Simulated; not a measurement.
Job for the program: R-PBE0/def2-TZVPPD on C2H4 (SMILES C=C) with ghost functions, monomers drawn apart or pushed together. Files ending in .json are basis or fitting sets from the Basis Set Exchange.

Input:
```yaml
crystal:
  periodic: [false, false, false]
  atoms:
    - {symbol: C, position_ang: [0.24603906, 0.63662033, -0.02648911]}
    - {symbol: C, position_ang: [-0.24825794, -0.56693527, 0.22071300]}
    - {symbol: H, position_ang: [-0.38747042, 1.51424356, -0.07164536]}
    - {symbol: H, position_ang: [1.30483496, 0.79460612, -0.19279116]}
    - {symbol: H, position_ang: [0.38520569, -1.44428183, 0.26874276]}
    - {symbol: H, position_ang: [-1.30628034, -0.72486553, 0.39055192]}
basis:
  gaussian:
    orbitals: def2-TZVPPD.json
    ghost_atoms:
      - {symbol: C, position_ang: [0.34795007, 0.65734808, 3.66387814]}
      - {symbol: C, position_ang: [-0.34605190, -0.69850734, 3.58255888]}
      - {symbol: H, position_ang: [1.32011478, 0.57675603, 4.15472289]}
      - {symbol: H, position_ang: [-0.24845308, 1.37545945, 4.23058414]}
      - {symbol: H, position_ang: [0.51142394, 1.07140643, 2.66773440]}
      - {symbol: H, position_ang: [0.24880388, -1.41302132, 3.01055144]}
      - {symbol: H, position_ang: [-1.31774952, -0.61639995, 3.09183503]}
      - {symbol: H, position_ang: [-0.51080914, -1.12300261, 4.57514066]}
hamiltonian:
  xc: {name: PBE0}
scf: {lower_state_search: off}
```

The head of its log:

```
WARN dft: RAYON_NUM_THREADS=1 ignored (pool sized by the plan → 1); use --threads N
Functional definition: PBE0
these checks for a lower state are left out or cut short: stability, starts, cluster_reference, orbital_swaps, neighbouring_geometries, increment
integrals: 0.21 GiB planned
1208 factors; their error is unknown
mean field: 2.07 GiB planned
mean field evaluation 1: about -2131.6194 eV, gradient 4.5e1 eV
mean field evaluation 2: about -2130.6170 eV, gradient 4.8e1 eV
```

Question: What total energy does the run end on?

Answer: -78.5138 hartree.
